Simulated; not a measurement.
This geometry of C$_{3}$H$_{5}$Cl$_{2}$N (11 atoms, charge 0, multiplicity 1) is a first-order saddle point.

These are results of RKS PBE/STO-3G, not measurements.

```xyz
11
Properties=species:S:1:pos:R:3
C 0.560 -1.978 -0.122
N 0.455 -0.551 -0.238
C 0.362 0.697 -0.360
C -0.804 1.525 0.338
Cl -1.763 2.481 -0.935
Cl -0.092 2.659 1.632
H 1.000 -2.447 -1.039
H 1.245 -2.195 0.731
H -0.422 -2.473 0.094
H 1.056 1.367 -0.944
H -1.531 0.857 0.862
```

(1) Which two structures does it join? (They come from a converged band through this point; their orientation in space is the band's.)

(2) How far does it lie above each of them?

## Answers

(1) No bond is made or broken. The dihedral C1–N2–C3–C4 changes from -180 to 0° by way of a nearly straight angle C1–N2–C3 (up to 179°), not by a turn about the bond.

First end point:

```xyz
11
Properties=species:S:1:pos:R:3
C 0.744 -1.855 -0.061
N -0.382 -0.819 -0.045
C 0.080 0.421 0.020
C -0.962 1.547 0.046
Cl -0.731 2.658 -1.426
Cl -0.815 2.509 1.629
H 0.627 -2.460 -0.985
H 1.766 -1.419 -0.025
H 0.592 -2.527 0.810
H 1.149 0.743 0.060
H -2.003 1.144 -0.002
```

Last end point:

```xyz
11
Properties=species:S:1:pos:R:3
C -0.077 -1.681 -0.049
N 1.052 -0.773 -0.570
C 0.854 0.526 -0.398
C -0.343 1.260 0.250
Cl -1.154 2.360 -1.011
Cl 0.249 2.234 1.718
H 0.223 -2.726 -0.264
H -0.215 -1.569 1.047
H -1.037 -1.474 -0.568
H 1.653 1.208 -0.765
H -1.139 0.578 0.628
```

(2) 33.1 kcal/mol above the first and 29.7 kcal/mol above the second. This is the barrier of this one path; another mechanism may lie lower. Limits of this set-up: minimal basis.

Time of the run: 3.8 min on 1 thread of Arm Neoverse V2, on a shared host, peak memory 0.1 GiB.
